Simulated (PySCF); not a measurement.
# S2 (sulfur dimer): UHF/STO-3G

What is the vertical ionisation energy of S2 (sulfur dimer) at UHF/STO-3G? 

Program for the calculation: PySCF 2.14.0.

10 further runs of the same task are left out: 1 that didn't finish, 9 set aside as unsound or not needed. Runs told in other sessions of the task aren't counted.

## Step 1: The molecule

S2 has 2 atoms, charge 0, and is taken as a triplet. As SMILES, `S=S`. Geometry: the measured bond length.

Bond lengths: S1–S2 1.889 Å.

## Step 2: A single-point energy at UHF/STO-3G

Input file job.py:

```python
from pyscf import gto, scf

system = gto.M(
    atom=[
    ('S', (0.000000, 0.000000, 0.000000)),
    ('S', (0.000000, 0.000000, 1.889200)),
],
    verbose=3,
    spin=2,
    basis='sto-3g',
    max_memory=1860,
)

mf = scf.UHF(system)
mf.conv_tol = 1e-10
mf.kernel()
if not mf.converged:
    mf = mf.newton().run(mf.mo_coeff, mf.mo_occ)

etot = mf.e_tot
print('E(%s) = %.9f' % ('HF', etot))
```

Run with:

```bash
$ OMP_NUM_THREADS=1 python job.py
```

The log of the run:

```text
WARN: HOMO -0.135543788287538 >= LUMO -0.135543788287543

converged SCF energy = -786.31972836631  <S^2> = 2.0031787  2S+1 = 3.0021184
E(HF) = -786.319728366
```

It took 0.62 s on 1 thread of Arm Neoverse V1, shared host; peak memory 0.093 GiB.

## Step 3: The doublet cation at the same level

Input file calc.py:

```python
from pyscf import gto, scf

mol = gto.M(
    atom='''
S      0.000000     0.000000     0.000000
S      0.000000     0.000000     1.889200
''',
    verbose=3,
    basis='sto-3g',
    max_memory=1860,
    spin=1,
    charge=1,
)

mf = scf.UHF(mol)
mf.conv_tol = 1e-10
mf.kernel()
if not mf.converged:
    mf = mf.newton().run(mf.mo_coeff, mf.mo_occ)

energy = mf.e_tot
print('E = %.10f Eh' % energy)
```

Run with:

```bash
$ OMP_NUM_THREADS=1 python calc.py
```

The log of the run:

```text
converged SCF energy = -786.075357919511  <S^2> = 0.75082774  2S+1 = 2.0008276
E = -786.0753579195 Eh
```

Wall time 0.62 s (1 thread of Arm Neoverse V1, shared host); peak memory 0.093 GiB.

## Step 4: Results

At UHF/STO-3G:

```
                                          quantity          value
                          triplet S2: total energy  -786.31973 Eh
                         triplet S2: dipole moment         0.00 D
    triplet S2: HOMO energy (highest over α and β)       -6.65 eV
     triplet S2: LUMO energy (lowest over α and β)        5.05 eV
                                  triplet S2: ⟨S²⟩          2.003
                      doublet cation: total energy  -786.07536 Eh
doublet cation: HOMO energy (highest over α and β)      -16.31 eV
 doublet cation: LUMO energy (lowest over α and β)       -6.62 eV
                              doublet cation: ⟨S²⟩          0.751
vertical ionisation energy (to the doublet cation)       6.650 eV
```

In words: Removing an electron at fixed nuclei costs 6.65 eV (153 kcal/mol). In a minimal basis such a difference can be off by several eV, whatever the method.
